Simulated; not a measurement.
A geometry optimisation was started from the structure below. LiF, multiplicity 1.

```xyz
2

Li    -0.3879    -0.3324    -0.5546
F      0.3879     0.3324     0.5546
```
Charge 0, spin multiplicity 1.

Problem. What does the optimisation end at, by PBE/def2-TZVP, unrestricted?

Solution. After 5 energy evaluations the energy has fallen by 0.80 kcal/mol and the intended bonds are there. The end point (C∞v): minimum.

Final geometry:
Distances (Å): Li1–F2 1.572.

No other multiplicity that converged ends lower. At the end point <S²> = 0.00. Bonds are judged by distance (1.2 times the sum of covalent radii, 1.32 for bridging hydrogen, 1.5 where pieces are held stiffly; atoms across a flat four-ring of two O, N, S or halogen bridges, and doubly bridged s-block atoms, are not joined).
